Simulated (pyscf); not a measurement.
Thermochemistry of product channels of SnH₂ [singlet] + germylene (GeH₂) [singlet] on the singlet surface, in kcal/mol, from ωB97M-D3(BJ)/def2-TZVP energies (ideal gas, 1 atm, RRHO with modes under 100 cm⁻¹ raised to 100, one conformer, R ln 2 for chiral ones without a mode under 150 cm⁻¹). Structures and frequencies: ωB97X-D3(BJ)/def2-SVP in PySCF.

| products | ΔE | ΔH(298 K) | ΔG(600 K) | ΔG(1200 K) |
|---|---|---|---|---|
| H₂Ge=SnH₂ | -31.5 | -28.6 | -8.7 | +9.6 |
| H₃Ge–SnH: [singlet] | -48.0 | -44.5 | -25.7 | -8.1 |
| H₂Ge=Sn: [singlet] + hydrogen (H₂) | -21.7 | -19.6 | -15.6 | -12.9 |
| HGe(μ-H)SnH₂ (H-bridged) [singlet] | -31.2 | -29.9 | -10.6 | +7.0 |
| :Ge=SnH₂ [singlet] + hydrogen (H₂) | -3.0 | -1.7 | +1.9 | +4.1 |

The channel to H₂Ge=SnH₂ turns unfavourable between 298 and 1200 K (ΔG from -18.6 kcal/mol to +9.6 kcal/mol). The channel to HGe(μ-H)SnH₂ [singlet], the minimum reached from :HGe–SnH₃, in which one hydrogen bridges Ge and Sn, turns unfavourable between 298 and 1200 K (ΔG from -20.2 kcal/mol to +7.0 kcal/mol).

These are energies of the channels, which say nothing of barriers. H₂Ge=SnH₂ may be a fragile minimum: a first optimisation, from another start, lost the drawn bonds. 2 of the closed-shell references are unstable towards spin polarisation; treat their single-reference values with care. Elements up to Kr have no core potential and no relativistic terms here. Elements past Kr carry the def2 core potentials, without spin-orbit coupling.
